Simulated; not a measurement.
**Telling isomers of CHAlN apart by their spectra**

These gas-phase data were calculated for one isomer of CHAlN at B3LYP-D3(BJ)/def2-SVP (harmonic, unscaled wavenumbers; equilibrium rotational constants with average atomic masses):

- rotational constants: 853.4, 5.415, 5.381 GHz
- all wavenumbers above 1500 cm⁻¹: 2902, 1893

Candidates:

(1) `N#[C][AlH]`, a doublet
(2) `[CH]=[N][Al]`, a doublet

Which candidate do the data belong to?

Candidate (2). The band at 2902 cm⁻¹ lies where the C–H stretch is expected; (1) has no mode between 2750 and 3290 cm⁻¹.

The same quantities for all candidates:

```tsv
	rotational constants (GHz)	wavenumbers above 1500 cm⁻¹	E above the lowest, B3LYP-D3(BJ)/def2-SVP (kcal/mol)
(1)	262.8, 5.003, 4.91	2281, 1869	0.0
(2)	853.4, 5.415, 5.381	2902, 1893	2.5
```

Open shells are spin-unrestricted. Programs: an electronic-structure code.

Run times: 4 timed runs behind this (inputs of 4 atoms) needed 13 to 25 s of wall time each, on one thread of Arm Neoverse V2. The hosts were shared, so the times are rough. The program was a development build.
